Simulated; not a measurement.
Compare A (`CC(C)(C)S`) with its isomer B (`CCCCS`).

Program: an electronic-structure code. Geometries: PBE0-D4/def2-TZVP. ΔE: electronic, gas phase. CCSD(T)/CBS adds triple-zeta CCSD(T) − MP2 to the extrapolated MP2 energy (def2 sets, frozen cores). Functionals use def2-TZVPP. B3LYP here is the variant with VWN-RPA as its local correlation; programs differ in this. Each species was taken in one conformer, which may not be the lowest.

Problem. Which isomer does CCSD(T)/CBS put lower? Give the gap. (An estimate is asked.)

Solution. The program gave: A, by 16.9 kJ/mol.

Problem. Give E(B) − E(A) in kJ/mol with r2SCAN-D4, LDA (SPW92), BLYP-D4, ωB97M-V, HF/def2-TZVPP, B3LYP, CCSD/def2-TZVPP. (Estimate.)

Solution. Computed: r2SCAN-D4 15.1, LDA (SPW92) 18.4, BLYP-D4 14.2, ωB97M-V 15.0, HF/def2-TZVPP -0.4, B3LYP 3.2, CCSD/def2-TZVPP 13.5. None reverses the order clearly.

Problem. Does the order hold for the free energy at 298.15 K (harmonic terms from PBE0-D4)? (Best estimate.)

Solution. The calculation gave: Yes: G(B) − G(A) = +16.6 kJ/mol, for one conformer each.

Largest T1 diagnostic: 0.009.

Leaving LDA and LC-ωPBE aside and taking each functional with its dispersion term where it has one, the values, not all of them listed here, spread over 6.2 kJ/mol, from B2PLYP to revPBE-D4. LDA lies +11.4 kJ/mol from PBE without D4. The D4 term adds +9.2 kJ/mol with B3LYP and +4.7 kJ/mol with PBE0; it sums over pairs of atoms, weighted by their polarisabilities, and B3LYP, whose exchange is more repulsive, gets the larger term.

Wall times of runs on species here (15 atoms): BLYP-D4/def2-TZVPP single point (2 runs), 2.8 to 3.1 s each; PBE0-D4/def2-TZVPP single point (2 runs), 4.3 to 4.6 s each; wB97M-V/def2-TZVPP single point (2 runs), 15 to 18 s each; CCSD(T)/def2-TZVPP single point (2 runs), 5.2 to 18 min each. They ran on 4 threads of Arm Neoverse V1 or Intel Xeon. The hosts were shared with other jobs. The program was a development build.
